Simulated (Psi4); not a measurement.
# USCAN/def2-TZVP (sweep point 3) run of SiNH4O (SMILES [NH][SiH2]O)

Aim: the vertical ionisation energy of SiNH4O at USCAN/def2-TZVP (sweep point 3), from 2 runs. 

Program for the calculation: Psi4 1.11.

## (1) The structure to begin with

The species is SiNH4O (7 atoms), meant as a doublet with charge 0. SMILES: `[NH][SiH2]O`. Geometry: relaxed at PBE0-D4/def2-TZVP. This is one conformer, not always the lowest.

Bond lengths: N1–Si2 1.741 Å, Si2–O3 1.637 Å, N1–H4 1.022 Å, Si2–H5 1.484 Å, Si2–H6 1.493 Å, O3–H7 0.959 Å. Angles: N1–Si2–O3 110.5°, N1–Si2–H5 113.2°, N1–Si2–H6 105.1°, O3–Si2–H5 105.4°, O3–Si2–H6 112.1°, Si2–N1–H4 114.4°, Si2–O3–H7 117.6°, H5–Si2–H6 110.7°.

## (2) The energy at USCAN/def2-TZVP (sweep point 3)

Contents of h4nosi.in:

```
memory 1.6 GB

molecule geom {
  0 2
  N     -1.219700    -0.362600     0.666700
  Si     0.116600     0.212100    -0.290000
  O      1.398500    -0.795100    -0.146900
  H     -2.101000     0.125500     0.496300
  H     -0.184300     0.263000    -1.742100
  H      0.414600     1.577200     0.236200
  H      1.636600    -1.088000     0.734200
  symmetry c1
}

set globals {
  basis                def2-TZVP
  reference            uks
  puream               true
  scf_type             pk
  dft_radial_points    99
  dft_spherical_points 590
  maxiter              150
}

energy('scan')
```

On the command line:

```console
$ psi4 h4nosi.in h4nosi.out -n 1
```

h4nosi.out:

```text
[...]
  Running in c1 symmetry.
[...]
  Nuclear repulsion =  110.722823444241286
[...]
  Multiplicity = 2
[...]
  Nalpha       = 17
  Nbeta        = 16
[...]
    Number of basis functions: 123
[...]
   @UKS iter   1:  -421.44973400066067   -1.64847e-01   8.60950e-03 DIIS/ADIIS
[...]
   @UKS iter  11:  -421.90429065830619   -4.25329e-08   5.67679e-07 DIIS
[...]
   @S^2 Observed:                7.557342865E-01
[...]
    Orbital Energies [Eh]
    ---------------------
    Alpha Occupied:
       1A    -65.854772     2A    -18.952442     3A    -14.183506
       4A     -5.218672     5A     -3.561384     6A     -3.561074
       7A     -3.560347     8A     -0.978609     9A     -0.813300
      10A     -0.533961    11A     -0.452803    12A     -0.401000
      13A     -0.365492    14A     -0.333119    15A     -0.302260
      16A     -0.276518    17A     -0.272896
    Alpha Virtual:
      18A      0.008585    19A      0.023247    20A      0.061896
      21A      0.086421    22A      0.095857    23A      0.105615
      24A      0.166850    25A      0.212021    26A      0.235529
[...]
  @UKS Final Energy:  -421.90429065830619
   => Energetics <=
    Nuclear Repulsion Energy =            110.7228234442412855
    One-Electron Energy =                -802.0887739596478241
    Two-Electron Energy =                 307.4111915399056443
    DFT Exchange-Correlation Energy =     -37.9495316828053149
    Empirical Dispersion Energy =           0.0000000000000000
    VV10 Nonlocal Energy =                  0.0000000000000000
    Total Energy =                       -421.9042906583061949
[...]
 Multipole Moments:
 ------------------------------------------------------------------------------------
     Multipole            Electronic (a.u.)      Nuclear  (a.u.)        Total (a.u.)
 ------------------------------------------------------------------------------------
 L = 1.  Multiply by 2.5417464519 to convert [e a0] to [Debye]
 Dipole X            :          0.5087017           -0.7127236           -0.2040219
 Dipole Y            :         -1.1550720            1.4926884            0.3376164
 Dipole Z            :          0.3718085           -0.1816584            0.1901501
 Magnitude           :                                                    0.4379119
[...]
```

It took 70 s on 1 thread of Intel Xeon Platinum 8488C (Sapphire Rapids), shared host; peak memory 0.79 GiB.

## (3) The singlet cation, same level

Contents of job.in:

```
memory 1600 MB

molecule system {
  1 1
  N     -1.219700    -0.362600     0.666700
  Si     0.116600     0.212100    -0.290000
  O      1.398500    -0.795100    -0.146900
  H     -2.101000     0.125500     0.496300
  H     -0.184300     0.263000    -1.742100
  H      0.414600     1.577200     0.236200
  H      1.636600    -1.088000     0.734200
  units angstrom
  symmetry c1
}

set {
  basis def2-TZVP
  reference rks
  puream true
  scf_type pk
  dft_radial_points 99
  dft_spherical_points 590
}

energy('scan')
```

On the command line:

```console
$ psi4 -i job.in -o job.out -n 1
```

job.out:

```text
[...]
  Running in c1 symmetry.
[...]
  Nuclear repulsion =  110.722823444241286
[...]
  Multiplicity = 1
[...]
  Nalpha       = 16
  Nbeta        = 16
[...]
    Number of basis functions: 123
[...]
   @RKS iter   1:  -421.21524366329788    6.96434e-02   7.17162e-03 DIIS/ADIIS
[...]
   @RKS iter  19:  -421.49905055172923   -1.22308e-08   4.44021e-07 DIIS
[...]
    Orbital Energies [Eh]
    ---------------------
    Doubly Occupied:
       1A    -66.119725     2A    -19.188677     3A    -14.498257
       4A     -5.485061     5A     -3.828144     6A     -3.827383
       7A     -3.826482     8A     -1.207487     9A     -1.076252
      10A     -0.779224    11A     -0.707972    12A     -0.662892
      13A     -0.612235    14A     -0.561998    15A     -0.545649
      16A     -0.527794
[...]
  @RKS Final Energy:  -421.49905055172923
   => Energetics <=
    Nuclear Repulsion Energy =            110.7228234442412855
    One-Electron Energy =                -793.4351924924346804
    Two-Electron Energy =                 298.7732953371440203
    DFT Exchange-Correlation Energy =     -37.5599768406798589
    Empirical Dispersion Energy =           0.0000000000000000
    VV10 Nonlocal Energy =                  0.0000000000000000
    Total Energy =                       -421.4990505517292263
[...]
 Multipole Moments:
 ------------------------------------------------------------------------------------
     Multipole            Electronic (a.u.)      Nuclear  (a.u.)        Total (a.u.)
 ------------------------------------------------------------------------------------
 L = 1.  Multiply by 2.5417464519 to convert [e a0] to [Debye]
 Dipole X            :         -0.1884730           -0.7127236           -0.9011966
 Dipole Y            :         -0.5430627            1.4926884            0.9496257
 Dipole Z            :          0.3650262           -0.1816584            0.1833678
 Magnitude           :                                                    1.3219562
[...]
```

Wall time 76 s (1 thread of Intel Xeon Platinum 8488C (Sapphire Rapids), shared host); peak memory 0.79 GiB.

## (4) Outcome

Level: USCAN/def2-TZVP (sweep point 3).

| quantity | value |
| --- | --- |
| doublet SiNH4O: total energy | -421.90429 Eh |
| doublet SiNH4O: dipole moment | 1.11 D |
| doublet SiNH4O: HOMO energy (highest over α and β) | -6.96 eV |
| doublet SiNH4O: LUMO energy (lowest over α and β) | -4.25 eV |
| doublet SiNH4O: ⟨S²⟩ | 0.756 |
| singlet cation: total energy | -421.49905 Eh |
| singlet cation: HOMO energy | -14.36 eV |
| singlet cation: LUMO energy | -13.89 eV |
| singlet cation: HOMO–LUMO gap | 0.47 eV |
| vertical ionisation energy (to the singlet cation) | 11.027 eV |

The vertical ionisation energy comes to 11.03 eV (254 kcal/mol). Only the singlet of the ionised species was computed; a triplet could lie lower.
